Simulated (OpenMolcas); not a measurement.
**A workflow on quartet H2O+**

Aim: a series of 9 runs (ROHF/6-31G, CASSCF(7,6)/6-31G, CASPT2(7,6)/6-31G, CASPT2[IPEA 0](7,6)/6-31G, SC-NEVPT2(7,6)/6-31G, PC-NEVPT2(7,6)/6-31G, MC-PDFT[tPBE](7,6)/6-31G, MRCI(7,6)/6-31G, and more) of quartet H2O+. 

The results are computed with OpenMolcas 26.06.

### Step 1. Starting point

H2O+: 3 atoms, total charge +1, spin state quartet. SMILES of the parent species: `[OH2+]`. The coordinates come from a GFN2-xTB relaxation. That shape belongs to the parent species and isn't relaxed for this state.

Bond lengths: O1–H2 1.005 Å, O1–H3 1.005 Å. Angles: H2–O1–H3 120.7°.

### Step 2. A single-point energy at ROHF/6-31G (run 1)

Input file coord.xyz:

```xyz
3

O     -0.257730     0.170410    -0.119700
H      0.490020     0.658280     0.340630
H     -0.232290    -0.828700    -0.220940
```

Input file step1.inp:

```
* H2O Hartree-Fock
>>> EXPORT MOLCAS_PRINT=2

&GATEWAY
 BasLib=$CurrDir
 Coord=coord.xyz
 Basis=6-31G
 Group=NoSym

&SEWARD

&SCF
 UHF
 Charge=1
 Spin=4
 PrOrbitals=1 1

&RASSCF
 FileOrb=$Project.UnaOrb
 Spin=4
 Nactel=3 0 0
 Inactive=3
 Ras2=3
 OutOrbitals=Canonical
 OrbListing=Nothing
```

The basis set 6-31G is read from a file made from the Basis Set Exchange's data (not shown).

Launch:

```
$ export MOLCAS_MEM=1860
$ pymolcas step1.inp > step1.log
```

What it wrote, shortened:

```text
--- Start Module: gateway ---
[...]
--- Stop Module: gateway /rc=_RC_ALL_IS_WELL_ ---
[...]
      Basis functions           13
[...]
--- Start Module: scf ---
[...]
       Convergence after  13 Iterations
[...]
::    Total SCF energy                                -75.1931437334
[...]
      Total spin, S                                     1.5006621946
[...]
--- Stop Module: scf /rc=_RC_ALL_IS_WELL_ ---
--- Start Module: rasscf ---
[...]
      Number of active orbitals                  3
[...]
      Spin quantum number                      1.5
[...]
      Active orbitals                            3
[...]
      Number of CSFs                             1
[...]
      Number of root(s) required                 1
[...]
      Convergence after  6 iterations
[...]
      printout of CI-coefficients larger than  0.05 for root  1
      energy=     -75.190551
      conf/sym  111     Coeff  Weight
             1  uuu   1.00000 1.00000
      Natural orbitals and occupation numbers for root  1
      sym 1:   1.000000   1.000000   1.000000
      ************************************************************************************************************************
      *                                                    Final results                                                     *
[...]
::    RASSCF root number  1 Total energy:    -75.19055148
[...]
      Total electronic charge=    9.000000
      Total            charge=    1.000000
[...]
      Dipole Moment (debye):
      Origin of the operator (angstrom)=   -0.2145    0.1418   -0.0996
                   X= -7.0154E-02               Y=  4.8055E-02               Z= -3.2390E-02           Total=  9.0994E-02
      Center of Charge (angstrom)
[...]
--- Stop Module: rasscf /rc=_RC_ALL_IS_WELL_ ---
[...]
```

It took 3.6 s on 1 thread of Intel Xeon Platinum 8259CL at 2.50GHz (Skylake/Cascade Lake), shared host; peak memory 0.37 GiB.

### Step 3. The energy at CASSCF(7,6)/6-31G (run 2)

coord.xyz is that of step 2.

Input file step2.input:

```
>>> EXPORT MOLCAS_PRINT=2

&GATEWAY
 BASLIB=$CurrDir
 COORD=coord.xyz
 BASIS=6-31G
 GROUP=NoSym

&SEWARD

&RASSCF
 FILEORB=$CurrDir/step1.RasOrb
 SPIN=4
 NACTEL=7 0 0
 INACTIVE=1
 RAS2=6
 ORBLISTING=Nothing
 ORBAPPEAR=Compact
```

The basis set 6-31G is read from a file made from the Basis Set Exchange's data (not shown).

Launch:

```
$ export MOLCAS_MEM=1860
$ pymolcas step2.input > step2.log
```

What it wrote, shortened:

```text
--- Start Module: gateway ---
[...]
--- Stop Module: gateway /rc=_RC_ALL_IS_WELL_ ---
--- Start Module: seward ---
[...]
      Basis functions           13
--- Stop Module: seward /rc=_RC_ALL_IS_WELL_ ---
--- Start Module: rasscf ---
[...]
      Number of active orbitals                  6
[...]
      Spin quantum number                      1.5
[...]
      Active orbitals                            6
[...]
      Number of CSFs                            84
[...]
      Number of root(s) required                 1
[...]
      Convergence after  9 iterations
[...]
      printout of CI-coefficients larger than  0.05 for root  1
      energy=     -75.215217
      conf/sym  111111     Coeff  Weight
             1  22uuu0  -0.99133 0.98274
             5  2u2u0u  -0.07389 0.00546
            51  20uuu2  -0.07862 0.00618
      Natural orbitals and occupation numbers for root  1
      sym 1:   1.996846   1.976966   1.006430   1.000000   0.995872   0.023885
      ************************************************************************************************************************
      *                                                    Final results                                                     *
[...]
::    RASSCF root number  1 Total energy:    -75.21521706
[...]
      Total electronic charge=    9.000000
      Total            charge=    1.000000
[...]
      Dipole Moment (debye):
      Origin of the operator (angstrom)=   -0.2145    0.1418   -0.0996
                   X= -1.0873E-01               Y=  7.3689E-02               Z= -5.0289E-02           Total=  1.4064E-01
      Center of Charge (angstrom)
[...]
--- Stop Module: rasscf /rc=_RC_ALL_IS_WELL_ ---
[...]
```

Run time: 2.8 s. Hardware: 1 thread of Intel Xeon Platinum 8259CL at 2.50GHz (Skylake/Cascade Lake), shared host; peak memory 0.37 GiB.

Runs 3 to 7 aren't shown in full; the table further down has their settings and results.

### Step 4. A single-point energy at MRCI(7,6)/6-31G (run 8)

coord.xyz is that of step 3.

Input file step8.input:

```
&GATEWAY
BasLib=$CurrDir
Coord=coord.xyz
Basis=6-31G
Group=NoSym
&SEWARD
&RASSCF
FileOrb=$CurrDir/step2.RasOrb
Spin=4
Nactel=7 0 0
Inactive=1
Ras2=6
OrbListing=Nothing
OrbAppear=Compact
&MOTRA
LumOrb
Frozen=1
&GUGA
Electrons=7
Spin=4
Inactive=0
Active=6
CIAll=1
&MRCI
SDCI
```

The basis set 6-31G is read from a file made from the Basis Set Exchange's data (not shown).

Launch:

```
$ export MOLCAS_MEM=1860
$ pymolcas step8.input > step8.log
```

What it wrote, shortened:

```text
--- Start Module: gateway ---
[...]
--- Stop Module: gateway /rc=_RC_ALL_IS_WELL_ ---
[...]
      Basis functions           13
[...]
      Number of active orbitals                  6
[...]
      Spin quantum number                      1.5
[...]
      Active orbitals                            6
[...]
      Number of CSFs                            84
[...]
      Number of root(s) required                 1
[...]
      Convergence after  4 iterations
[...]
      printout of CI-coefficients larger than  0.05 for root  1
      energy=     -75.215217
      conf/sym  111111     Coeff  Weight
             1  22uuu0  -0.99133 0.98274
             5  2u2u0u  -0.07389 0.00546
            51  20uuu2  -0.07862 0.00618
      Natural orbitals and occupation numbers for root  1
      sym 1:   1.996846   1.976966   1.006430   1.000000   0.995872   0.023885
      ************************************************************************************************************************
      *                                                    Final results                                                     *
[...]
::    RASSCF root number  1 Total energy:    -75.21521706
[...]
      Dipole Moment (debye):
      Origin of the operator (angstrom)=   -0.2145    0.1418   -0.0996
                   X= -1.0867E-01               Y=  7.3809E-02               Z= -5.0242E-02           Total=  1.4064E-01
      Center of Charge (angstrom)
[...]
      *** WARNING: Default frozen orbitals is overwritten by user input.
      *** Default values:   1
[...]
--- Start Module: guga ---
[...]
--- Stop Module: guga /rc=_RC_ALL_IS_WELL_ ---
--- Start Module: mrci ---
[...]
       (But an ACPF correction will be computed)
       USE THE DEFAULT ACPF G-VALUE GFAC=  0.28571428571428570
[...]
                      CI ENERGY:   -75.27170511
[...]
                ACPF CORRECTION:    -0.00085233
[...]
      Total electronic charge=    9.000000
      Total            charge=    1.000000
[...]
     ACPF CORRECTION:     -0.00085233
[...]
  CI State   1     Total energy:    -75.27170511     QDav:     -0.00120050     QACPF:     -0.00085233
[...]
--- Stop Module: mrci /rc=_RC_ALL_IS_WELL_ ---
[...]
```

Wall time 3.3 s (1 thread of Intel Xeon Platinum 8259CL at 2.50GHz (Skylake/Cascade Lake), shared host); peak memory 0.37 GiB.

### Step 5. The energy at MRACPF(7,6)/6-31G (run 9)

coord.xyz is that of step 4.

Input file step9.input:

```
&gateway
  baslib=$CurrDir
  coord=coord.xyz
  basis=6-31G
  group=NoSym

&seward

&rasscf
  fileorb=$CurrDir/step2.RasOrb
  spin=4
  nactel=7 0 0
  inactive=1
  ras2=6
  orblisting=Nothing
  orbappear=Compact

&motra
  lumorb
  frozen=1

&guga
  electrons=7
  spin=4
  inactive=0
  active=6
  ciall=1

&mrci
  acpf
```

The basis set 6-31G is read from a file made from the Basis Set Exchange's data (not shown).

Launch:

```
$ export MOLCAS_MEM=1860
$ pymolcas step9.input > step9.log
```

What it wrote, shortened:

```text
--- Start Module: gateway ---
[...]
--- Stop Module: gateway /rc=_RC_ALL_IS_WELL_ ---
[...]
      Basis functions           13
[...]
      Number of active orbitals                  6
[...]
      Spin quantum number                      1.5
[...]
      Active orbitals                            6
[...]
      Number of CSFs                            84
[...]
      Number of root(s) required                 1
[...]
      Convergence after  4 iterations
[...]
      printout of CI-coefficients larger than  0.05 for root  1
      energy=     -75.215217
      conf/sym  111111     Coeff  Weight
             1  22uuu0  -0.99133 0.98274
             5  2u2u0u  -0.07389 0.00546
            51  20uuu2  -0.07862 0.00618
      Natural orbitals and occupation numbers for root  1
      sym 1:   1.996846   1.976966   1.006430   1.000000   0.995872   0.023885
      ************************************************************************************************************************
      *                                                    Final results                                                     *
[...]
::    RASSCF root number  1 Total energy:    -75.21521706
[...]
      Dipole Moment (debye):
      Origin of the operator (angstrom)=   -0.2145    0.1418   -0.0996
                   X= -1.0867E-01               Y=  7.3809E-02               Z= -5.0242E-02           Total=  1.4064E-01
      Center of Charge (angstrom)
[...]
      *** WARNING: Default frozen orbitals is overwritten by user input.
      *** Default values:   1
[...]
--- Start Module: guga ---
[...]
--- Stop Module: guga /rc=_RC_ALL_IS_WELL_ ---
--- Start Module: mrci ---
[...]
       USE THE DEFAULT ACPF G-VALUE GFAC=  0.28571428571428570
[...]
    MR ACPF CALCULATION.
[...]
            REFERENCE CI ENERGY:   -75.21521706
[...]
        ACPF CORRELATION ENERGY:    -0.05735687
                    ACPF ENERGY:   -75.27257393
[...]
      Total electronic charge=    9.000000
      Total            charge=    1.000000
[...]
  ACPF State   1     Total energy:    -75.27257393
[...]
--- Stop Module: mrci /rc=_RC_ALL_IS_WELL_ ---
[...]
```

Run time: 3.6 s. Hardware: 1 thread of Intel Xeon Platinum 8259CL at 2.50GHz (Skylake/Cascade Lake), shared host; peak memory 0.37 GiB.

### Step 6. Overview of the runs

| run | level | active rule | inactive | energy (Eh) | wall time |
| --- | --- | --- | --- | --- | --- |
| 1 | ROHF/6-31G | – | – | -75.190551 | 3.6 s |
| 2 | CASSCF(7,6)/6-31G | full valence | 1 | -75.215217 | 2.8 s |
| 3 | CASPT2(7,6)/6-31G | full valence | 1 | -75.264725 | 2.9 s |
| 4 | CASPT2[IPEA 0](7,6)/6-31G | full valence | 1 | -75.266815 | 2.8 s |
| 5 | SC-NEVPT2(7,6)/6-31G | full valence | 1 | -75.261239 | 2.7 s |
| 6 | PC-NEVPT2(7,6)/6-31G | full valence | 1 | -75.263689 | 3.3 s |
| 7 | MC-PDFT[tPBE](7,6)/6-31G | full valence | 1 | -75.419275 | 3.6 s |
| 8 | MRCI(7,6)/6-31G | full valence | 1 | -75.271705 | 3.3 s |
| 9 | MRACPF(7,6)/6-31G | full valence | 1 | -75.272574 | 3.6 s |

### Step 7. Summary of results

| quantity | value |
| --- | --- |
| run 9, MRACPF(7,6)/6-31G: total energy | -75.27257 Eh |

**Reading.** Below the ROHF energy at the same shape and in the same basis (6-31G): CASSCF(7,6) -24.7 mEh; CASPT2(7,6) -74.2 mEh; CASPT2[IPEA 0](7,6) -76.3 mEh; SC-NEVPT2(7,6) -70.7 mEh; PC-NEVPT2(7,6) -73.1 mEh; MRCI(7,6) -81.2 mEh. Active-space methods hold only the correlation inside their space unless a perturbation or CI step follows. All runs together took 29 s, the longest 3.6 s.
